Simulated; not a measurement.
Input file for the program: R-PBE/def2-TZVPPD on C2H6O (SMILES COC) with ghost functions, monomers drawn apart or pushed together. Files ending in .json are basis or fitting sets from the Basis Set Exchange.

Input:
```yaml
crystal:
  periodic: [false, false, false]
  atoms:
    - {symbol: C, position_ang: [-0.27013255, -1.15269634, 3.18449615]}
    - {symbol: O, position_ang: [0.67902874, -0.17113342, 2.83056974]}
    - {symbol: C, position_ang: [0.43412853, 1.06746291, 3.45949072]}
    - {symbol: H, position_ang: [-1.28437477, -0.85018914, 2.89440707]}
    - {symbol: H, position_ang: [-0.25811349, -1.34793302, 4.26492205]}
    - {symbol: H, position_ang: [-0.00733251, -2.06614428, 2.65345952]}
    - {symbol: H, position_ang: [-0.54870450, 1.46887180, 3.18154807]}
    - {symbol: H, position_ang: [1.20627262, 1.75951982, 3.12737193]}
    - {symbol: H, position_ang: [0.47878143, 0.97544011, 4.55270512]}
basis:
  gaussian:
    orbitals: def2-TZVPPD.json
    ghost_atoms:
      - {symbol: Cl, position_ang: [-0.42479100, 0.48822500, 0.35487020]}
      - {symbol: H, position_ang: [-1.11214659, 0.83490298, -0.67175917]}
hamiltonian:
  xc: {name: PBE}
scf: {lower_state_search: off}
```

The head of its log:

```
WARN dft: RAYON_NUM_THREADS=1 ignored (pool sized by the plan → 1); use --threads N
Functional definition: PBE
these checks for a lower state are left out or cut short: stability, starts, cluster_reference, orbital_swaps, neighbouring_geometries, increment
integrals: 0.21 GiB planned
1261 factors; their error is unknown
mean field: 1.58 GiB planned
mean field evaluation 1: about -4205.8360 eV, gradient 6.3e1 eV
mean field evaluation 2: about -4187.4298 eV, gradient 1.1e2 eV
```

**Question.** What total energy does the run end on?

**Answer.** -154.8917 hartree.
